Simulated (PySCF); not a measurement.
Compound: C4H4O2.
Bonds: C1–C2 (double), C2–C3, C3–O4 (double), C3–C5, C5–O6 (double). Hydrogens: H7, H8 on C1; H9 on C2; H10 on C5.

Computed by this run: PBE0-D3(BJ)/def2-SVP geometry optimisation, gas phase (PySCF); density fitting, grid level 1; the optimiser is geomeTRIC in internal coordinates, started from a GFN2-xTB structure with every atom displaced at random (about 0.01 Å).

Step 1: E = -8290.2951 eV
```
atom  x, y, z in Å  |  force x, y, z in eV/Å
C1     -1.8634    0.0258    0.2091    0.017  -0.402   0.043
C2     -0.6063    0.4471    0.0349    0.008   0.092   0.031
C3      0.5291   -0.4941    0.0983   -0.247  -0.091   0.007
O4      0.4363   -1.6723    0.3650    0.115   0.026   0.025
C5      1.9016    0.0613   -0.2654    0.143  -0.437  -0.088
O6      2.0711    1.1404   -0.7542    0.024   0.286   0.018
H7     -2.7139    0.7056    0.1661   -0.067   0.095  -0.004
H8     -2.0674   -1.0431    0.3930    0.094   0.290  -0.031
H9     -0.3616    1.4932   -0.1621   -0.021   0.034  -0.041
H10     2.7257   -0.6841   -0.1045   -0.066   0.106   0.040
```

Step 2: E = -8290.3005 eV
```
atom  x, y, z in Å  |  force x, y, z in eV/Å
C1     -1.8550    0.0253    0.2162   -0.117   0.065   0.025
C2     -0.6063    0.4566    0.0127   -0.055  -0.228   0.043
C3      0.5131   -0.5055    0.0735    0.308   0.008  -0.131
O4      0.4382   -1.6829    0.3482   -0.203   0.046   0.057
C5      1.8937    0.0460   -0.2776   -0.046   0.095   0.182
O6      2.0640    1.1571   -0.6956    0.106   0.044  -0.051
H7     -2.7116    0.7032    0.1769   -0.008  -0.015   0.003
H8     -2.0405   -1.0335    0.4290    0.023   0.037  -0.009
H9     -0.3646    1.4996   -0.2090    0.015  -0.050  -0.018
H10     2.7202   -0.6861   -0.0939   -0.023  -0.002  -0.102
```

Problem. Estimate the geometry and energy of step 3. (The exact step hangs on the optimiser's Hessian estimate; all steps are aligned on step 2, rigid shifts and turns removed.)

Solution. E = -8290.3064 eV, largest force 0.187 eV/Å
```
atom  x, y, z in Å  |  force x, y, z in eV/Å
C1     -1.8655    0.0237    0.2239   -0.014   0.119   0.019
C2     -0.6150    0.4407    0.0003    0.041   0.076  -0.084
C3      0.5192   -0.5048    0.0563   -0.083   0.043  -0.020
O4      0.4295   -1.6788    0.3400    0.072  -0.001   0.000
C5      1.9048    0.0543   -0.2764    0.071   0.122   0.123
O6      2.1084    1.1753   -0.6567   -0.132  -0.124   0.030
H7     -2.7210    0.7054    0.1829    0.064  -0.038   0.000
H8     -2.0502   -1.0257    0.4600   -0.034  -0.121   0.017
H9     -0.3789    1.4801   -0.2422    0.006   0.001  -0.014
H10     2.7199   -0.6904   -0.1077    0.010  -0.077  -0.071
```

The energy changes by -0.0059 eV. The first-order estimate −F·Δx gives -0.0171 eV and the mean of the old and new forces, exact on a quadratic surface, -0.0059 eV. The step makes an angle of 70° with the force vector and moves no atom by more than 0.062 Å.

The cost below is that of the whole optimisation. The run took 32 s wall on one thread of an Arm Neoverse V1, no GPU, shared host with 64 logical CPUs at a one-minute load of 35, and the process peaked at 0.42 GiB of memory.
